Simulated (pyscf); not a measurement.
# Substitution at O: `[OH][Si]([F])([F])[F]` + `[F][C]([F])[F]` [doublet] → `[F][C]([F])([F])[O][Si]([F])([F])[F]` + `[H]` [doublet]

Gas phase, doublet surface, charge 0. Bonds broken: O5–H6. Bonds formed: O5–C8. Single points on ωB97X-D3(BJ)/def2-SVP structures (PySCF, gas phase).

Transition state (Å):

```xyz
10

F     -1.8205    -0.4294     2.2496
Si    -1.8848    -0.2160     0.6681
F     -1.7215    -1.6541    -0.0145
F     -3.3236     0.3436     0.2587
O     -0.6214     0.7257     0.0831
H     -1.0671     1.6805     0.7769
F     -0.1631    -0.3997    -2.1107
C      0.4825    -0.0305    -1.0282
F      1.3419     0.9199    -1.2892
F      1.0671    -1.0538    -0.4483
```

One imaginary mode, 1743i cm⁻¹; descent along it reached the two sides named.

| bond | change | reactant side (Å) | saddle | product side |
|---|---|---|---|---|
| O5–H6 | breaks | 0.962 | 1.262 | 3.4 |
| O5–C8 | forms | 3.1 | 1.739 | 1.352 |

Electronic energies relative to the separated reactants (kcal/mol):

```csv
level,barrier,reaction energy,reverse barrier
ωB97X-D3(BJ)/def2-TZVP,53.9,+10.6,43.3
PBE/def2-TZVP,42.2,+14.0,28.2
r²SCAN/def2-TZVP,44.8,+13.6,31.2
B3LYP-D3(BJ)/def2-TZVP,49.4,+15.5,33.9
PBE0-D3(BJ)/def2-TZVP,48.9,+11.3,37.7
M06-2X/def2-TZVP,51.9,+9.6,42.3
ωB97M-D3(BJ)/def2-TZVP,52.0,+10.7,41.3
HF/def2-TZVP,78.9,+11.7,67.2
```

With ωB97M-D3(BJ)/def2-TZVP energies and thermal terms (ideal gas, 1 atm, RRHO with modes under 100 cm⁻¹ raised to 100, one conformer, R ln 2 for chiral ones without a mode under 150 cm⁻¹), in kcal/mol:

```json
[
 {"T (K)": "298", "ΔH‡": "48.5", "ΔG‡": "61.2", "ΔH": "+7.5", "ΔG": "+13.4"},
 {"T (K)": "600", "ΔH‡": "49.3", "ΔG‡": "73.8", "ΔH": "+8.6", "ΔG": "+18.9"},
 {"T (K)": "900", "ΔH‡": "50.3", "ΔG‡": "85.8", "ΔH": "+9.9", "ΔG": "+23.8"},
 {"T (K)": "1200", "ΔH‡": "51.3", "ΔG‡": "97.5", "ΔH": "+11.2", "ΔG": "+28.2"}
]
```

This is the saddle that the search found; another between the same sides may lie lower. The angle at the attacked O is 155°.
